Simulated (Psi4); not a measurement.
# M06-2X/cc-pVDZ (sweep point 7) run of BH (SMILES [BH])

Aim: the vertical ionisation energy of BH at M06-2X/cc-pVDZ (sweep point 7), from 2 runs. The job is set up through a Python script.

Program for the calculation: Psi4 1.11.

4 further runs of the same task are left out: 4 set aside as unsound or not needed.

**1. The system as given**

The species is BH (2 atoms), meant as a singlet with charge 0. SMILES: `[BH]`. Geometry: the measured bond length.

Bond lengths: B1–H2 1.232 Å.

**2. A single-point energy at M06-2X/cc-pVDZ (sweep point 7)**

File bh.py:

```python
import psi4

psi4.set_memory(1600000000)
psi4.set_num_threads(1)
psi4.core.set_output_file('run.log', False)

molecule = psi4.geometry("""
0 1
B      0.000000     0.000000     0.000000
H      0.000000     0.000000     1.232400
units angstrom
symmetry c1
""")

options = {'basis': 'cc-pVDZ', 'puream': True, 'scf_type': 'pk', 'dft_radial_points': 150, 'dft_spherical_points': 974}
psi4.set_options(options)

E = psi4.energy("M06-2X", molecule=molecule)
print(f'M06-2X energy: {E:.10f} Eh')
```

Started as:

```console
python bh.py
```

run.log:

```text
[...]
  Running in c1 symmetry.
[...]
  Nuclear repulsion =    2.146937725860111
[...]
  Multiplicity = 1
[...]
  Nalpha       = 3
  Nbeta        = 3
[...]
    Number of basis functions: 19
[...]
   @RKS iter   1:   -25.27291582247267   -4.84395e-01   3.61242e-03 ADIIS/DIIS
[...]
   @RKS iter   5:   -25.27695459452949   -6.04158e-08   9.29800e-07 DIIS
[...]
    Orbital Energies [Eh]
    ---------------------
    Doubly Occupied:
       1A     -7.136613     2A     -0.548396     3A     -0.279711
    Virtual:
       4A     -0.039137     5A     -0.039137     6A      0.176398
       7A      0.298997     8A      0.352693     9A      0.352693
      10A      0.413946    11A      0.658706    12A      0.717587
      13A      0.717587    14A      0.736384    15A      0.736384
      16A      1.183588    17A      1.628999    18A      1.628999
      19A      2.159222
    Final Occupation by Irrep:
[...]
  @RKS Final Energy:   -25.27695459452949
   => Energetics <=
    Nuclear Repulsion Energy =              2.1469377258601106
    One-Electron Energy =                 -37.2402219450205436
    Two-Electron Energy =                  11.8712639570426006
    DFT Exchange-Correlation Energy =      -2.0549343324116545
    Empirical Dispersion Energy =           0.0000000000000000
    VV10 Nonlocal Energy =                  0.0000000000000000
    Total Energy =                        -25.2769545945294851
[...]
 Multipole Moments:
 ------------------------------------------------------------------------------------
     Multipole            Electronic (a.u.)      Nuclear  (a.u.)        Total (a.u.)
 ------------------------------------------------------------------------------------
 L = 1.  Multiply by 2.5417464519 to convert [e a0] to [Debye]
 Dipole X            :         -0.0000000            0.0000000           -0.0000000
 Dipole Y            :         -0.0000000            0.0000000           -0.0000000
 Dipole Z            :         -0.5686760            1.1570103            0.5883343
 Magnitude           :                                                    0.5883343
[...]
```

On the terminal:

```text
M06-2X energy: -25.2769545945 Eh
```

Wall time 3.3 s (1 thread of AMD EPYC 9R45 (Zen 5), shared host); peak memory 0.65 GiB.

**3. The doublet cation at the same level**

File run.py:

```python
import psi4

psi4.set_memory('1600 MB')
psi4.set_num_threads(1)
psi4.core.set_output_file('run.log', False)

geom = psi4.geometry("""
1 2
B      0.000000     0.000000     0.000000
H      0.000000     0.000000     1.232400
symmetry c1
""")

psi4.set_options(dict(reference='uks', puream=True, scf_type='pk', dft_radial_points=150, dft_spherical_points=974, maxiter=150))

E, wfn = psi4.energy('m06-2x/cc-pVDZ', molecule=geom, return_wfn=True)
print(f'm06-2x/cc-pVDZ energy: {E:.10f} Eh')
for k, v in sorted(psi4.core.scalar_variables().items()):
    print(f'{k:45s} {v:18.10f}')
```

Started as:

```console
python run.py
```

run.log:

```text
[...]
  Running in c1 symmetry.
[...]
  Nuclear repulsion =    2.146937725860111
[...]
  Multiplicity = 2
[...]
  Nalpha       = 3
  Nbeta        = 2
[...]
    Number of basis functions: 19
[...]
   @UKS iter   1:   -24.90108802806481   -1.12567e-01   7.86330e-03 DIIS/ADIIS
[...]
   @UKS iter   8:   -24.92648894180859   -4.34168e-09   1.62463e-07 DIIS
[...]
   @S^2 Observed:                7.517602820E-01
[...]
    Orbital Energies [Eh]
    ---------------------
    Alpha Occupied:
       1A     -7.582074     2A     -0.909142     3A     -0.700181
    Alpha Virtual:
       4A     -0.375872     5A     -0.375872     6A     -0.087996
       7A      0.034154     8A      0.063389     9A      0.063389
      10A      0.107928    11A      0.375851    12A      0.383788
      13A      0.383788    14A      0.405559    15A      0.405559
      16A      0.871279    17A      1.334006    18A      1.334006
      19A      1.910627
    Beta Occupied:
[...]
  @UKS Final Energy:   -24.92648894180859
   => Energetics <=
    Nuclear Repulsion Energy =              2.1469377258601106
    One-Electron Energy =                 -34.9459244465612073
    Two-Electron Energy =                   9.7807196257217051
    DFT Exchange-Correlation Energy =      -1.9082218468292003
    Empirical Dispersion Energy =           0.0000000000000000
    VV10 Nonlocal Energy =                  0.0000000000000000
    Total Energy =                        -24.9264889418085893
[...]
 Multipole Moments:
 ------------------------------------------------------------------------------------
     Multipole            Electronic (a.u.)      Nuclear  (a.u.)        Total (a.u.)
 ------------------------------------------------------------------------------------
 L = 1.  Multiply by 2.5417464519 to convert [e a0] to [Debye]
 Dipole X            :         -0.0000000            0.0000000           -0.0000000
 Dipole Y            :          0.0000000            0.0000000            0.0000000
 Dipole Z            :         -0.9845083            1.1570103            0.1725020
 Magnitude           :                                                    0.1725020
[...]
```

On the terminal:

```text
m06-2x/cc-pVDZ energy: -24.9264889418 Eh
CURRENT ENERGY                                    -24.9264889418
CURRENT REFERENCE ENERGY                          -24.9264889418
DD SOLVATION ENERGY                                 0.0000000000
DFT FUNCTIONAL TOTAL ENERGY                       -24.9264889418
DFT TOTAL ENERGY                                  -24.9264889418
DFT VV10 ENERGY                                     0.0000000000
DFT XC ENERGY                                      -1.9082218468
GRID ELECTRONS ALPHA                                3.0000000000
GRID ELECTRONS BETA                                 2.0000000000
GRID ELECTRONS TOTAL                                5.0000000000
NUCLEAR REPULSION ENERGY                            2.1469377259
ONE-ELECTRON ENERGY                               -34.9459244466
PCM POLARIZATION ENERGY                             0.0000000000
PE ENERGY                                           0.0000000000
SCF ITERATION ENERGY                              -24.9264889418
SCF ITERATIONS                                      8.0000000000
SCF TOTAL ENERGY                                  -24.9264889418
TWO-ELECTRON ENERGY                                 9.7807196257
XC GRID RADIAL POINTS                             150.0000000000
XC GRID SPHERICAL POINTS                          974.0000000000
XC GRID TOTAL POINTS                           279371.0000000000
```

Wall time 5.7 s (1 thread of AMD EPYC 9R45 (Zen 5), shared host); peak memory 0.65 GiB.

**4. What came out**

Level: M06-2X/cc-pVDZ (sweep point 7).

```
                                          quantity         value
                          singlet BH: total energy  -25.27695 Eh
                         singlet BH: dipole moment        1.50 D
                           singlet BH: HOMO energy      -7.61 eV
                           singlet BH: LUMO energy      -1.06 eV
                         singlet BH: HOMO–LUMO gap       6.55 eV
                      doublet cation: total energy  -24.92649 Eh
doublet cation: HOMO energy (highest over α and β)     -19.05 eV
 doublet cation: LUMO energy (lowest over α and β)     -12.92 eV
                              doublet cation: ⟨S²⟩         0.752
vertical ionisation energy (to the doublet cation)      9.537 eV
```

**Reading.** Removing an electron at fixed nuclei costs 9.54 eV (920 kJ/mol). The negative HOMO energy of the first species, 7.61 eV, lies 1.93 eV below that difference.
